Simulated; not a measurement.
## Four-centre ligand exchange

Start structure (SiPNH8, closed shell), relaxed at PBE0-D4/def2-TZVP:

```
11
angstrom
Si -1.1301 -0.8889 0.9319
N 0.5682 -0.8028 1.2153
H -1.6649 0.4963 0.9691
H -1.9096 -1.7004 1.9139
H -1.3336 -1.4905 -0.4105
H 0.8295 0.8153 -0.9798
P 0.3019 1.5410 -2.0811
H 0.9086 -0.2811 2.0075
H 1.1334 -1.6240 1.0671
H 0.9256 2.7555 -1.6900
H 1.3712 1.1797 -2.9433
```

The step: SiNH₅ ([NH2][SiH3]) + PH₃ → SiPH₅ ([SiH3][PH2]) + NH₃; bonds formed: Si1–P7, N2–H6; bonds broken: Si1–N2, H6–P7. Program: an electronic-structure code. Basis: def2-TZVPP and def2-QZVPP. Cores are frozen in the correlated methods. Extrapolation: Hartree–Fock as exp(−7.88 √X), correlation as X^−2.97. Energies below are by CCSD(T) at an estimated basis limit (MP2 extrapolated from triple and quadruple zeta, plus CCSD(T) − MP2 in triple zeta).

(1) What are the electronic barrier and the energy of the step, from the start structure to the end structure? (To be estimated.)

The T1 diagnostic stays at or below 0.014. The start structure is not quite a true minimum (one mode of 27i cm⁻¹).

Answers

(1) The calculation gives: Barrier 166.5 kJ/mol; step energy 14.6 kJ/mol (uphill); reverse barrier, their difference, 151.9 kJ/mol. Barrier and step energy count from the start structure, the reverse barrier from the end structure.

The saddle point: One imaginary mode of 375i cm⁻¹.
```csv
pair,start (Å),saddle (Å),end (Å)
Si1–P7,4.13,2.96,2.26
N2–H6,2.74,1.11,1.01
Si1–N2,1.72,1.86,3.04
H6–P7,1.42,2.07,3.49
```

Zero-point energy (harmonic, PBE0-D4): ZPE is 197.5 kJ/mol at the start and 200.8 kJ/mol at the saddle, so the barrier goes from 166.5 to 169.8 kJ/mol.

Labels in which every atom is bracketed show which atoms are joined, not bond orders.

For scale, one of the runs: CCSD(T)/def2-TZVPP, 227 basis functions, launched by `dft run in.yaml --threads 4 --pin off --events-out ev --progress --plain --max-ram 9574MiB`. Time: 59 s of wall clock on 4 CPU threads of an Arm Neoverse V1; the host was shared. Peak host memory: 3.5 GiB.
